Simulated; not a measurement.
## Molecular dynamics of F2H2Si

input.yaml

```yaml
crystal:
  periodic: [false, false, false]
  atoms:
    - { symbol: Si, position_ang: [-0.306626, 0.044332, 0.303297] }
    - { symbol: H, position_ang: [0.962116, -0.048032, 1.376149] }
    - { symbol: F, position_ang: [1.631482, -0.005322, 0.438177] }
    - { symbol: H, position_ang: [-0.486429, 1.172914, -0.678786] }
    - { symbol: F, position_ang: [-0.618641, -1.269894, -0.602438] }
basis:
  gaussian: { orbitals: def2-SVP }
hamiltonian:
  xc: pbe0
  dispersion: d4
md:
  timestep: 0.5
  n_steps: 200
  ensemble: nve
  temperature: 100.0
  initial_velocities: maxwell_boltzmann
  seed: 10645
```

Run as:

```bash
$ dft run input.yaml --threads 1 --pin off --max-ram 2048MiB --backend cpu --events-out ev --progress --plain --runs-dir out
```

It starts at the highest image of a converged band. Of that band: Neighbouring images differ by up to 1.6 eV, so the band resolves the path poorly. A vibrational analysis at the climbing image gives one clearly imaginary mode, 1200i cm⁻¹: a first-order saddle point.

Output, in part (step lines, the closing report, with atoms numbered from 0):

```
md step     0: t =     0.00 fs  T =   100.0 K  F+E_penalty+E_count = -13327.83721135 eV  E_kin = 0.038778 eV  conserved = -13327.79843335 eV  (24 SCF iters)
md step     1: t =     0.50 fs  T =    98.5 K  F+E_penalty+E_count = -13327.83664558 eV  E_kin = 0.038215 eV  conserved = -13327.79843033 eV  (22 SCF iters)
md step     2: t =     1.00 fs  T =    94.4 K  F+E_penalty+E_count = -13327.83502916 eV  E_kin = 0.036614 eV  conserved = -13327.79841544 eV  (22 SCF iters)
md step     3: t =     1.50 fs  T =    88.3 K  F+E_penalty+E_count = -13327.83261211 eV  E_kin = 0.034222 eV  conserved = -13327.79838985 eV  (22 SCF iters)
md step     4: t =     2.00 fs  T =    81.1 K  F+E_penalty+E_count = -13327.82980825 eV  E_kin = 0.031450 eV  conserved = -13327.79835797 eV  (22 SCF iters)
md step     5: t =     2.50 fs  T =    74.3 K  F+E_penalty+E_count = -13327.82713138 eV  E_kin = 0.028807 eV  conserved = -13327.79832460 eV  (22 SCF iters)
md step     6: t =     3.00 fs  T =    69.1 K  F+E_penalty+E_count = -13327.82511103 eV  E_kin = 0.026815 eV  conserved = -13327.79829613 eV  (22 SCF iters)
md step     7: t =     3.50 fs  T =    66.8 K  F+E_penalty+E_count = -13327.82419713 eV  E_kin = 0.025920 eV  conserved = -13327.79827751 eV  (22 SCF iters)
[... lines left out ...]
Total energy: -13329.90537051 eV, -489.8649870320 hartree
Atom 0 at    -0.191319     0.025074     0.352616 Å, force     4.899091     2.148379    -2.230273 eV/Å
Atom 1 at    -0.730331    -0.282956     1.579087 Å, force    -1.074546    -0.551561     2.252847 eV/Å
Atom 2 at     1.510004     0.018097     0.266866 Å, force    -1.935820    -0.940634     0.338365 eV/Å
Atom 3 at     0.106880     1.729886     0.229285 Å, force    -1.818349    -2.282533    -0.524211 eV/Å
Atom 4 at    -0.609302    -1.281932    -0.562982 Å, force    -0.070376     1.626349     0.163272 eV/Å
Dipole moment:    -0.426015     0.182384     0.151403 e Å
```

The steps, from the saved trajectory:

```csv
time (fs),T (K),potential energy less start (eV),conserved less start (meV/atom)
0.0,100,0.000,0.00
3.0,69,0.012,0.03
6.0,108,-0.003,0.02
9.0,263,-0.063,0.08
12.0,983,-0.341,0.24
15.0,3347,-1.258,0.16
18.0,6885,-2.634,-0.62
21.0,8009,-3.071,-0.72
24.0,6236,-2.381,-0.33
27.0,3905,-1.476,-0.07
30.0,2914,-1.091,0.04
33.0,3600,-1.362,-0.95
36.0,2991,-1.118,0.62
39.0,5219,-1.991,-1.17
42.0,4073,-1.541,-0.10
45.0,3441,-1.296,-0.13
48.0,4675,-1.774,0.07
51.0,7192,-2.758,-1.51
54.0,4630,-1.753,0.81
57.0,4790,-1.822,-0.69
60.0,4003,-1.515,-0.21
63.0,3313,-1.246,0.01
66.0,3661,-1.383,-0.44
69.0,2959,-1.110,-0.36
72.0,2452,-0.911,0.17
75.0,4710,-1.789,-0.25
78.0,6932,-2.652,-0.48
81.0,7465,-2.859,-0.69
84.0,5289,-2.014,-0.36
87.0,3021,-1.133,0.04
90.0,2575,-0.961,-0.35
93.0,1565,-0.567,0.17
96.0,3234,-1.217,-0.34
99.0,5304,-2.021,-0.55
```

The run went to its last step. The conserved energy stayed within 1.6 meV per atom of its start (net change -0.27 meV per atom), so the integration is sound. The system heated up, since it started high on the potential surface and ran downhill. A run of 0.1 ps of so small a system gives no equilibrium averages. The orbitals stay closed-shell, which can raise the energy where a bond breaks towards radicals; this wasn't checked here.

The step under study would form H2–F3 and break Si1–H2, Si1–F3. These pairs go: H2–F3 1.15 → 2.61 Å, Si1–H2 1.66 → 1.37 Å, Si1–F3 1.94 → 1.70 Å. In the last frame they stand as before the step (other bonds may differ from the relaxed reactants and products). These pairs come and go: their bonding changes 6 times, last at 64 of 100 fs, so the outcome isn't settled. It ends as one piece, F2H2Si. Pairs count as bonded within 1.25 times the sum of covalent radii (0.12 Å more for H–H).

Last frame:

```xyz
5
Properties=species:S:1:pos:R:3
Si -0.191 0.025 0.353
H -0.730 -0.283 1.579
F 1.510 0.018 0.267
H 0.107 1.730 0.229
F -0.609 -1.282 -0.563
```

Run time: 3.4 min on 1 thread of Arm Neoverse V2, with other jobs on the host, peak memory 0.099 GiB.
